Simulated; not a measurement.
Species: COS, charge 0, singlet. COS (SMILES O=C=S).
B3LYP-D3(BJ)/def2-TZVP minimum from the program:
```xyz
3

O      0.0000     0.0000    -1.6805
C      0.0000     0.0000    -0.5250
S      0.0000     0.0000     1.0371
```

Atomisation energy term by term, kcal/mol (programs: the program). UHF or UKS for unpaired electrons; spin-orbit terms are left out. Cores are frozen in correlated methods. Rows without X2C or -DK are non-relativistic. CBS(X,Y): correlation extrapolated as X^-3, Hartree-Fock from the larger set (Q,5: extrapolated as (X+1)exp(-9√X)). A bracket is a step between two methods taken in the basis named. 'core' is core correlation in cc-pwCVTZ (1s frozen past Ne), 'X2C' scalar relativity in cc-pVTZ-DK, both at CCSD(T).

| term | basis | kcal/mol |
|---|---|---|
| Hartree-Fock | CBS(cc-pV(Q+d)Z,cc-pV(5+d)Z) | 207.41 |
| CCSD correlation | CBS(cc-pV(Q+d)Z,cc-pV(5+d)Z) | 112.03 |
| (T) | CBS(cc-pV(Q+d)Z,cc-pV(5+d)Z) | 14.66 |
| CCSDT(Q) - CCSD(T) | cc-pV(T+d)Z | 0.57 |
| CCSDTQ - CCSDT(Q) | cc-pV(D+d)Z | -0.18 |
| core correlation | cc-pwCVTZ | 1.79 |
| scalar relativity | X2C, cc-pVTZ-DK | -0.52 |
| minus zero-point energy | B3LYP-D3(BJ)/def2-TZVP, harmonic | -5.80 |
| sum: D0 |  | 329.9 |

The step beyond CCSD(T) by other levels: CCSDTQ in cc-pV(D+d)Z 0.88; CCSDT(Q) in cc-pV(D+d)Z 1.06 kcal/mol.
